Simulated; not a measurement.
Relaxation of AlFH₃O (6 atoms, charge 0, multiplicity 2), to a largest force component of 0.03 eV/Å in at most 50 steps.

The calculation used UKS PBE0/def2-SVP.

```xyz
6
Properties=species:S:1:pos:R:3
Al -0.045 0.241 -0.248
H 0.050 0.495 2.503
O 1.248 -0.590 -0.992
H 2.165 -0.643 -0.700
H -1.488 0.008 -0.938
F 0.102 -0.463 2.500
```

Problem. Where does it end, and by what steps?

Solution. The run ended unconverged. The force dipped under the threshold on the way, but the program's further checks kept it going. After 49 steps the energy has fallen by 0.313 eV; H2 moved furthest, 1.35 Å.

| step | energy less start (eV) | largest force component (eV/Å) | accepted |
| --- | --- | --- | --- |
| 0 | 0.0000 | 1.568 | yes |
| 2 | -0.1240 | 1.463 | yes |
| 4 | -0.2068 | 0.393 | yes |
| 6 | -0.2134 | 0.522 | yes |
| 8 | -0.0893 | 2.668 | no |
| 10 | -0.2182 | 0.231 | yes |
| 12 | -0.2207 | 0.020 | yes |
| 14 | -0.2209 | 0.135 | yes |
| 16 | -0.2234 | 0.091 | yes |
| 18 | -0.2331 | 0.052 | yes |
| 20 | -0.2345 | 0.405 | yes |
| 22 | -0.2349 | 0.423 | yes |
| 24 | -0.2352 | 0.436 | yes |
| 26 | -0.2354 | 0.454 | yes |
| 28 | -0.2356 | 0.474 | yes |
| 30 | -0.2357 | 0.494 | yes |
| 32 | -0.2359 | 0.513 | yes |
| 34 | -0.2360 | 0.531 | yes |
| 36 | -0.2360 | 0.540 | yes |
| 38 | -0.2362 | 0.550 | yes |
| 40 | -0.1193 | 3.276 | no |
| 42 | -0.2527 | 0.254 | yes |
| 44 | -0.2766 | 0.555 | yes |
| 46 | -0.2857 | 0.720 | yes |
| 48 | -0.2987 | 0.793 | yes |
| 49 | -0.3133 | 0.043 | yes |

```xyz
6
Properties=species:S:1:pos:R:3
Al 0.325 0.477 -0.178
H -0.858 -0.147 1.730
O 1.433 -0.797 -0.503
H 2.363 -0.650 -0.685
H -1.229 -0.015 -0.174
F -0.002 0.180 1.936
```

Run time: 68 s on 1 thread of Intel(R) Xeon(R) 6975P-C (Granite Rapids), with other jobs on the host, peak memory 0.16 GiB.
